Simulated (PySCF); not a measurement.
C₂H₆S, triplet, at the geometry of the source list (a higher spin typed on purpose: for a closed-shell molecule this is an excited state). Base run: CAMB3LYP/def2-SV(P) in PySCF.

The PySCF input:
```python
from pyscf import gto, scf, dft

mol = gto.M(
    atom='''
C    -0.796400    0.530100    0.058400
C     0.097000   -0.677100   -0.148800
S     1.717100   -0.490700    0.676100
H    -1.760700    0.360400   -0.415800
H    -0.347600    1.420800   -0.377000
H    -0.954600    0.706700    1.119700
H    -0.337100   -1.569400    0.301600
H     0.279900   -0.866700   -1.206700
H     2.102400    0.586000   -0.007400
''',
    basis='def2-sv(p)',
    charge=0,
    spin=2,
    verbose=4,
)

mf = dft.UKS(mol)
mf.xc = 'camb3lyp'
mf.kernel()
mf.analyze()
```

Each row names what was changed in the base input (with any setting that the change needs).

| change | ΔE vs base (mEh) | fitting functions | dipole (D) |
|---|---|---|---|
| base | 0.000 | - | 1.15 |
| auxbasis = cc-pvtz-ri | -10.822 | 464 | 1.15 |
| only_dfj = on; auxbasis = def2-universal-jfit | -0.380 | 215 | 1.17 |
| auxbasis = default (with mf = mf.density_fit()) | -0.052 | 386 | 1.15 |
| auxbasis = cc-pvtz-jkfit | -0.074 | 459 | 1.15 |
| auxbasis = def2-universal-jfit | 434.2 | 215 | 1.14 |
| auxbasis = def2-tzvp-ri | -12.555 | 355 | 1.15 |
| auxbasis = cc-pvqz-jkfit | -0.031 | 666 | 1.15 |
| auxbasis = even-tempered beta=1.6 | -0.099 | 654 | 1.15 |
| auxbasis = autoaux | -0.810 | 428 | 1.14 |

A fitting set is made for a task (jfit for Coulomb, jkfit for Coulomb and exchange, ri for correlation) and for a family of orbital bases.

Open shells are given as the SCF converged; they aren't shown to be the lowest states, and a large step between rows can be another state.
